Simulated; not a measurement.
# Counterpoise correction, worked out

The pair of C2H4 (SMILES C=C, atoms 1–6) and HCN (SMILES C#N, atoms 7–9), both closed shells, in one local arrangement (a lower one may exist), relaxed at PBE0-D4/def2-TZVP:

C1  (0.576, 0.415, -1.187)
C2  (-0.601, -0.194, -1.232)
H3  (1.506, -0.139, -1.258)
H4  (0.656, 1.492, -1.089)
H5  (-1.531, 0.361, -1.172)
H6  (-0.681, -1.270, -1.343)
C7  (0.025, -0.219, 2.403)
N8  (0.036, -0.320, 3.545)
H9  (0.015, -0.126, 1.333)
(Å)

Basis: def2-TZVPPD; cores frozen in the correlated methods.

MP2 total energies in eV:

| system | geometry | basis functions | energy |
| --- | --- | --- | --- |
| pair | pair | all | -4671.17815 |
| C2H4 | as in the pair | all (partner as ghosts) | -2133.43398 |
| HCN | as in the pair | all (partner as ghosts) | -2537.64131 |
| C2H4 | as in the pair | its own | -2133.42095 |
| HCN | as in the pair | its own | -2537.63661 |
| C2H4 | free (PBE0-D4 minimum) | its own | -2133.42027 |
| HCN | free (PBE0-D4 minimum) | its own | -2537.63694 |

Problem. Work out the interaction energy with and without the counterpoise correction, the superposition error, and the binding energy from the relaxed fragments.

Solution. Without correction: -4671.17815 − (-2133.42095) − (-2537.63661) = -0.12059 eV.
With correction (each fragment in the whole basis): -4671.17815 − (-2133.43398) − (-2537.64131) = -0.10286 eV = -2.37 kcal/mol.
The superposition error is the difference, 0.01773 eV, 15 % of the uncorrected value: each fragment borrows its partner's functions.
Deformation from the free shapes: -0.00068 eV for C2H4 and 0.00033 eV for HCN (a small negative value is possible, since the free shapes are minima of another method).
Binding energy from relaxed fragments: -0.10286 + (-0.00068) + 0.00033 = -0.10321 eV = -2.38 kcal/mol (electronic, without zero-point energy; negative means bound). For comparison, the corrected interaction energy by CCSD(T) at an estimated basis limit (MP2 extrapolated from triple and quadruple zeta, plus CCSD(T) − MP2 in triple zeta) is -0.103 eV.

The T1 diagnostic stays at or below 0.015.

For scale, one of the runs: CCSD(T)/def2-TZVPPD, 233 basis functions, launched by `dft run in.yaml --threads 4 --pin off --events-out ev --progress --plain --max-ram 9574MiB`. The run took 71 s on 4 CPU threads of an Arm Neoverse V1 (shared host), with 4.3 GiB of host memory at its peak.
